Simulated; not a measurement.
# AlH4LiSi: an energy map over bond length Si3–H5 and bond length Si3–H6, part 2 of 2

Aim: map the energy of AlH4LiSi, SMILES [Li][AlH][SiH3] over two coordinates, and find its wells, ridges and stiffness.

RKS PBE0-D4/def2-TZVP.

### 4 Point bond length Si3–H5 = 1.482 Å, bond length Si3–H6 = 1.484 Å

The input, input.yaml:

```yaml
crystal:
  periodic: [false, false, false]
  atoms:
    - { symbol: Li, position_ang: [-2.903572, -1.921494, -0.927652] }
    - { symbol: Al, position_ang: [-0.557363, -1.271313, 0.072453] }
    - { symbol: Si, position_ang: [0.541456, 0.960904, 0.002788] }
    - { symbol: H, position_ang: [0.476083, -2.230279, 0.863947] }
    - { symbol: H, position_ang: [-0.226658, 2.014909, -0.701057] }
    - { symbol: H, position_ang: [0.798413, 1.505302, 1.359203] }
    - { symbol: H, position_ang: [1.876969, 0.925803, -0.675869] }
basis:
  gaussian: { orbitals: def2-TZVP }
hamiltonian:
  xc: pbe0
  dispersion: d4
output:
  forces: true
```

Run with:

```console
dft run input.yaml --threads 1 --pin off --max-ram 2560MiB --backend cpu --events-out ev --progress --plain --runs-dir out
```

Standard output, shortened:

```text
Warning: RAYON_NUM_THREADS=1 ignored (pool sized by the plan → 1); use --threads N
[...]
Functional definition: PBE0
[...]
852 factors; their error is unknown
[...]
mean field -14736.64280930 eV, -541.5616343865 hartree, gradient 1.6e-5 eV, S^2 0.000000; 0 other end points of the search recorded, 0 dependent functions left out
[...]
reference -14736.64285450 eV, -541.5616360475 hartree; 17, 17 occupied and 95, 95 virtual orbitals, 852 factors
Total energy: -14736.74313070 eV, -541.5653211301 hartree
Atom 0 at    -2.903572    -1.921494    -0.927652 Å, force    -0.000444    -0.000844     0.000171 eV/Å
Atom 1 at    -0.557363    -1.271313     0.072453 Å, force     0.003220    -0.001463    -0.001132 eV/Å
Atom 2 at     0.541456     0.960904     0.002788 Å, force     0.092886    -0.260843    -0.101395 eV/Å
Atom 3 at     0.476083    -2.230279     0.863947 Å, force    -0.001634    -0.001626     0.000195 eV/Å
Atom 4 at    -0.226658     2.014909    -0.701057 Å, force    -0.139486     0.184310    -0.129310 eV/Å
Atom 5 at     0.798413     1.505302     1.359203 Å, force     0.044818     0.087016     0.233029 eV/Å
Atom 6 at     1.876969     0.925803    -0.675869 Å, force     0.000640    -0.006549    -0.001559 eV/Å
Dipole moment:    -1.388908    -0.584816    -0.533965 e Å
```

Run time: 3.1 s. Hardware: 1 thread of Arm Neoverse V1, shared host; peak memory 0.18 GiB.

On the map this point reads 0.09 kcal/mol.

### 5 Point bond length Si3–H5 = 2.161 Å, bond length Si3–H6 = 1.738 Å

input.yaml: that of step 4 with these lines changed.

```diff
@@ -7,4 +7,4 @@
     - { symbol: H, position_ang: [0.476083, -2.230279, 0.863947] }
-    - { symbol: H, position_ang: [-0.226658, 2.014909, -0.701057] }
-    - { symbol: H, position_ang: [0.798413, 1.505302, 1.359203] }
+    - { symbol: H, position_ang: [-0.57858, 2.497817, -1.023534] }
+    - { symbol: H, position_ang: [0.842393, 1.598481, 1.591365] }
     - { symbol: H, position_ang: [1.876969, 0.925803, -0.675869] }
```

Run with:

```console
dft run input.yaml --threads 1 --pin off --max-ram 2560MiB --backend cpu --events-out ev --progress --plain --runs-dir out
```

Standard output, shortened:

```text
Warning: RAYON_NUM_THREADS=1 ignored (pool sized by the plan → 1); use --threads N
[...]
[... 1 set-up line as earlier in the session ...]
[...]
852 factors; their error is unknown
[...]
mean field -14734.70161327 eV, -541.4902967481 hartree, gradient 2.3e-5 eV, S^2 0.000000; 0 other end points of the search recorded, 0 dependent functions left out
[...]
reference -14734.70166062 eV, -541.4902984885 hartree; 17, 17 occupied and 95, 95 virtual orbitals, 852 factors
Total energy: -14734.82681315 eV, -541.4948977588 hartree
Atom 0 at    -2.903572    -1.921494    -0.927652 Å, force     0.014454     0.037302    -0.004929 eV/Å
Atom 1 at    -0.557363    -1.271313     0.072453 Å, force    -0.196732    -0.028256    -0.044980 eV/Å
Atom 2 at     0.541456     0.960904     0.002788 Å, force    -1.025039     2.582310     0.838593 eV/Å
Atom 3 at     0.476083    -2.230279     0.863947 Å, force     0.078531     0.095756     0.006839 eV/Å
Atom 4 at    -0.578580     2.497817    -1.023534 Å, force     1.611356    -2.143775     1.458926 eV/Å
Atom 5 at     0.842393     1.598481     1.591365 Å, force    -0.426943    -0.755271    -2.247451 eV/Å
Atom 6 at     1.876969     0.925803    -0.675869 Å, force    -0.055626     0.211935    -0.006997 eV/Å
Dipole moment:    -1.343380    -0.917826    -0.486839 e Å
```

It took 3.1 s on 1 thread of Arm Neoverse V1, shared host; peak memory 0.18 GiB.

On the map this point reads 44.3 kcal/mol.

### 6 Grid point bond length Si3–H5 = 1.906 Å, bond length Si3–H6 = 2.248 Å

input.yaml: that of step 5 with these lines changed.

```diff
@@ -7,4 +7,4 @@
     - { symbol: H, position_ang: [0.476083, -2.230279, 0.863947] }
-    - { symbol: H, position_ang: [-0.57858, 2.497817, -1.023534] }
-    - { symbol: H, position_ang: [0.842393, 1.598481, 1.591365] }
+    - { symbol: H, position_ang: [-0.446415, 2.31646, -0.902427] }
+    - { symbol: H, position_ang: [0.9307, 1.785572, 2.057518] }
     - { symbol: H, position_ang: [1.876969, 0.925803, -0.675869] }
```

Run with:

```console
dft run input.yaml --threads 1 --pin off --max-ram 2560MiB --backend cpu --events-out ev --progress --plain --runs-dir out
```

Standard output, shortened:

```text
Warning: RAYON_NUM_THREADS=1 ignored (pool sized by the plan → 1); use --threads N
[...]
[... 1 set-up line as earlier in the session ...]
[...]
852 factors; their error is unknown
[...]
mean field -14733.99036583 eV, -541.4641588867 hartree, gradient 3.3e-5 eV, S^2 0.000000; 0 other end points of the search recorded, 0 dependent functions left out
[...]
reference -14733.99041352 eV, -541.4641606395 hartree; 17, 17 occupied and 95, 95 virtual orbitals, 852 factors
Total energy: -14734.12592714 eV, -541.4691406732 hartree
Atom 0 at    -2.903572    -1.921494    -0.927652 Å, force     0.010280     0.040918    -0.013389 eV/Å
Atom 1 at    -0.557363    -1.271313     0.072453 Å, force    -0.071391    -0.013657     0.106658 eV/Å
Atom 2 at     0.541456     0.960904     0.002788 Å, force    -1.082506     2.739295     1.080871 eV/Å
Atom 3 at     0.476083    -2.230279     0.863947 Å, force     0.032876     0.076752    -0.019438 eV/Å
Atom 4 at    -0.446415     2.316460    -0.902427 Å, force     1.602201    -2.042700     1.463582 eV/Å
Atom 5 at     0.930700     1.785572     2.057518 Å, force    -0.497149    -1.023784    -2.695277 eV/Å
Atom 6 at     1.876969     0.925803    -0.675869 Å, force     0.005690     0.223177     0.076993 eV/Å
Dipole moment:    -1.479452    -0.951225    -0.741113 e Å
```

Wall time 3.4 s (1 thread of Arm Neoverse V1, shared host); peak memory 0.18 GiB.

On the map this point reads 60.4 kcal/mol.

### 7 Energy over the grid

169 points were computed. Energies in kcal/mol, from the relaxed molecule at the same level:

| bond length Si3–H6 (Å) ↓, bond length Si3–H5 (Å) → | 1.228 | 1.313 | 1.397 | 1.482 | 1.567 | 1.652 | 1.737 | 1.822 | 1.906 | 1.991 | 2.076 | 2.161 | 2.246 |
| --- | --- | --- | --- | --- | --- | --- | --- | --- | --- | --- | --- | --- | --- |
| 2.248 | 63.0 | 50.2 | 43.8 | 41.7 | 42.6 | 45.6 | 49.9 | 54.9 | 60.4 | 66.4 | 72.5 | 78.5 | 84.4 |
| 2.163 | 57.1 | 44.4 | 38.0 | 35.9 | 36.8 | 39.8 | 44.0 | 49.1 | 54.6 | 60.6 | 66.7 | 72.7 | 78.6 |
| 2.078 | 51.2 | 38.5 | 32.1 | 30.0 | 30.9 | 33.8 | 38.1 | 43.1 | 48.7 | 54.6 | 60.7 | 66.7 | 72.7 |
| 1.993 | 45.2 | 32.5 | 26.1 | 24.0 | 24.9 | 27.8 | 32.1 | 37.2 | 42.7 | 48.6 | 54.7 | 60.7 | 66.7 |
| 1.908 | 39.4 | 26.7 | 20.3 | 18.1 | 19.0 | 22.0 | 26.2 | 31.3 | 36.8 | 42.7 | 48.8 | 54.8 | 60.8 |
| 1.823 | 34.0 | 21.3 | 14.9 | 12.7 | 13.5 | 16.4 | 20.7 | 25.7 | 31.3 | 37.2 | 43.3 | 49.3 | 55.2 |
| 1.738 | 29.2 | 16.4 | 10.0 | 7.8 | 8.7 | 11.5 | 15.7 | 20.7 | 26.3 | 32.2 | 38.2 | 44.3 | 50.2 |
| 1.654 | 25.1 | 12.4 | 5.9 | 3.8 | 4.6 | 7.5 | 11.6 | 16.6 | 22.1 | 28.0 | 34.0 | 40.1 | 46.0 |
| 1.569 | 22.4 | 9.6 | 3.1 | 0.9 | 1.7 | 4.6 | 8.8 | 13.7 | 19.1 | 25.1 | 31.1 | 37.1 | 43.0 |
| 1.484 | 21.6 | 8.8 | 2.3 | 0.1 | 0.9 | 3.7 | 7.9 | 12.8 | 18.2 | 24.1 | 30.2 | 36.2 | 42.1 |
| 1.399 | 23.9 | 11.0 | 4.5 | 2.3 | 3.1 | 5.9 | 10.0 | 14.9 | 20.3 | 26.2 | 32.3 | 38.3 | 44.2 |
| 1.314 | 30.5 | 17.6 | 11.1 | 8.8 | 9.6 | 12.4 | 16.5 | 21.4 | 26.8 | 32.7 | 38.7 | 44.7 | 50.6 |
| 1.229 | 43.4 | 30.5 | 23.9 | 21.6 | 22.3 | 25.1 | 29.2 | 34.1 | 39.5 | 45.3 | 51.4 | 57.4 | 63.3 |

The dipole moment (D) at each point:

| bond length Si3–H6 (Å) ↓, bond length Si3–H5 (Å) → | 1.228 | 1.313 | 1.397 | 1.482 | 1.567 | 1.652 | 1.737 | 1.822 | 1.906 | 1.991 | 2.076 | 2.161 | 2.246 |
| --- | --- | --- | --- | --- | --- | --- | --- | --- | --- | --- | --- | --- | --- |
| 2.248 | 9.13 | 9.13 | 9.13 | 9.13 | 9.14 | 9.14 | 9.15 | 9.16 | 9.17 | 9.18 | 9.20 | 9.22 | 9.25 |
| 2.163 | 8.94 | 8.94 | 8.94 | 8.94 | 8.94 | 8.94 | 8.95 | 8.96 | 8.97 | 8.98 | 9.00 | 9.03 | 9.06 |
| 2.078 | 8.75 | 8.75 | 8.75 | 8.75 | 8.75 | 8.75 | 8.76 | 8.77 | 8.78 | 8.79 | 8.81 | 8.84 | 8.87 |
| 1.993 | 8.57 | 8.57 | 8.57 | 8.56 | 8.57 | 8.57 | 8.57 | 8.58 | 8.59 | 8.61 | 8.63 | 8.65 | 8.68 |
| 1.908 | 8.40 | 8.40 | 8.39 | 8.39 | 8.39 | 8.39 | 8.40 | 8.40 | 8.41 | 8.43 | 8.45 | 8.48 | 8.51 |
| 1.823 | 8.24 | 8.23 | 8.23 | 8.23 | 8.22 | 8.23 | 8.23 | 8.24 | 8.25 | 8.26 | 8.29 | 8.31 | 8.34 |
| 1.738 | 8.09 | 8.08 | 8.08 | 8.07 | 8.07 | 8.07 | 8.07 | 8.08 | 8.09 | 8.11 | 8.13 | 8.16 | 8.19 |
| 1.654 | 7.95 | 7.94 | 7.94 | 7.93 | 7.93 | 7.93 | 7.93 | 7.94 | 7.95 | 7.97 | 7.99 | 8.02 | 8.05 |
| 1.569 | 7.82 | 7.81 | 7.80 | 7.80 | 7.80 | 7.80 | 7.80 | 7.80 | 7.82 | 7.83 | 7.86 | 7.88 | 7.92 |
| 1.484 | 7.70 | 7.69 | 7.69 | 7.68 | 7.68 | 7.67 | 7.68 | 7.68 | 7.70 | 7.71 | 7.74 | 7.76 | 7.80 |
| 1.399 | 7.60 | 7.59 | 7.58 | 7.57 | 7.57 | 7.57 | 7.57 | 7.57 | 7.59 | 7.60 | 7.63 | 7.66 | 7.69 |
| 1.314 | 7.50 | 7.49 | 7.48 | 7.47 | 7.47 | 7.47 | 7.47 | 7.48 | 7.49 | 7.51 | 7.53 | 7.56 | 7.59 |
| 1.229 | 7.41 | 7.40 | 7.39 | 7.39 | 7.38 | 7.38 | 7.38 | 7.39 | 7.40 | 7.42 | 7.44 | 7.47 | 7.51 |

### 8 Summary of results

This closing draws on all 2 parts.

```
               quantity                                                                                                                                                               value
           lowest point                                                                                           bond length Si3–H5 = 1.482 Å, bond length Si3–H6 = 1.484 Å, 0.09 kcal/mol
 highest computed point                                                                          bond length Si3–H5 = 2.246 Å, bond length Si3–H6 = 2.248 Å, 84.4 kcal/mol above the lowest
      dipole moment (D)  7.38 at bond length Si3–H5 = 1.652 Å, bond length Si3–H6 = 1.229 Å to 9.25 at bond length Si3–H5 = 2.246 Å, bond length Si3–H6 = 2.248 Å; 7.68 at the lowest point
time for the whole task                                                                                                                                     12 min on 1 thread, shared host
```

The lowest computed point is at bond length Si3–H5 = 1.482 Å, bond length Si3–H6 = 1.484 Å, 0.09 kcal/mol from the relaxed molecule at the same level. The grid shows no other well, apart from its symmetry copies. The highest computed point, bond length Si3–H5 = 2.246 Å, bond length Si3–H6 = 2.248 Å, lies 84.4 kcal/mol above the lowest. Round the minimum the two coordinates are nearly uncoupled.
